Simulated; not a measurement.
`CC1CC=CC1`, 16 atoms. The species carries charge 0 and has multiplicity 1. All runs use 2 threads of an AMD EPYC 7R13 on a shared host and a share of an NVIDIA H100 80 GB. Correlated methods freeze the cores. Open-shell runs search over several starts.

Task: Give the basis size and wall time and peak host memory of each of these runs. RKS B2PLYP (frozen core)/def2-TZVPP energy; UKS PBE-D4/def2-TZVPP energy of the cation; RKS PBE0-D4/def2-TZVP relaxation (10 steps); UKS ωB97X-V/def2-TZVPP energy of the cation; direct RPA on PBE orbitals/def2-TZVPP energy; RHF-MP2/def2-QZVPP energy; UHF-CCSD(T)/def2-TZVPP energy of the cation; RHF-CCSD(T)/def2-SVP energy; UHF-MP2/def2-QZVPP energy of the cation; RKS ωB97M-V/def2-QZVPP energy; RKS HSE06 (plane-wave form)-D4/def2-TZVPP energy; RHF-CCSD(T)/def2-TZVPP energy. (Estimate.)

Result: The calculation gave: Other jobs shared the machine, so times are rough.

| level | job | functions | wall time | peak host memory (GiB) |
| --- | --- | --- | --- | --- |
| RHF-CCSD(T)/def2-SVP | energy | 134 | 1.5 s | 0.78 |
| RKS HSE06 (plane-wave form)-D4/def2-TZVPP | energy | 326 | 1.7 s | 0.86 |
| RKS B2PLYP (frozen core)/def2-TZVPP | energy | 326 | 2.2 s | 1.5 |
| direct RPA on PBE orbitals/def2-TZVPP | energy | 326 | 3.1 s | 1.5 |
| RHF-MP2/def2-QZVPP | energy | 642 | 3.2 s | 1.3 |
| UKS PBE-D4/def2-TZVPP | energy of the cation | 326 | 3.6 s | 0.9 |
| UKS ωB97X-V/def2-TZVPP | energy of the cation | 326 | 3.9 s | 1 |
| RKS ωB97M-V/def2-QZVPP | energy | 642 | 4.6 s | 1.3 |
| RHF-CCSD(T)/def2-TZVPP | energy | 326 | 5.5 s | 0.86 |
| UHF-MP2/def2-QZVPP | energy of the cation | 642 | 7.5 s | 1.4 |
| RKS PBE0-D4/def2-TZVP | relaxation (10 steps) | 246 | 9 s | 0.88 |
| UHF-CCSD(T)/def2-TZVPP | energy of the cation | 326 | 17 s | 1.5 |
